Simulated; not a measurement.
The input, for the program:

```yaml
crystal:
  periodic: [false, false, false]
  atoms:
    - {symbol: Si, position_ang: [0.000000, 0.000000, 0.000000]}
    - {symbol: H, position_ang: [1.645632, 0.015906, -0.000107]}
    - {symbol: H, position_ang: [-0.836591, 1.417202, -0.003248]}
    - {symbol: H, position_ang: [-0.809041, -1.433108, 0.003355]}
basis:
  gaussian: {orbitals: def2-mTZVP, fitting: {mean_field: def2-universal-jkfit}}
total_charge: 1
correlation: {active_space: {window: {electrons: 2, orbitals: 7}, fixed_orbitals: true}}
output: {forces: true}
```

```sh
$ dft run in.yaml --threads 1 --pin off --events-out ev --progress --plain --max-ram 2393MiB
```

The program prints:

```
182 factors; integrals over basis functions are off by at most 8.4e-1 eV
mean field evaluation 1: about -7899.4122 eV, gradient 7.4e0 eV
mean field evaluation 2: about -7899.7109 eV, gradient 2.0e0 eV
mean field evaluation 4: about -7899.7353 eV, gradient 2.1e-1 eV
mean field evaluation 8: about -7899.7354 eV, gradient 1.3e-6 eV
mean field -7899.73541265 eV, -290.3099217819 hartree, gradient 1.3e-6 eV, S^2 0.000000; 0 other end points of the search recorded, 0 dependent functions left out
reference -7899.73541265 eV, -290.3099217819 hartree; 8, 8 occupied and 23, 23 virtual orbitals, 182 factors
state -7899.90203590 eV, -290.3160450735 hartree
the calculation of the forces begins
WARN: the results are in doubt because the space or a class takes a part of the degenerate orbitals at -19.9424 eV
Error: a frozen or cut orbital at -19.942427 eV and a correlated one at -19.942427 eV lie too close for the energy to have a derivative
```

The run gave no result to rely on (stopped by an error).

Ran on 1 thread of Arm Neoverse V2, shared host: 0.09 s wall, 0.05 GiB peak host memory.
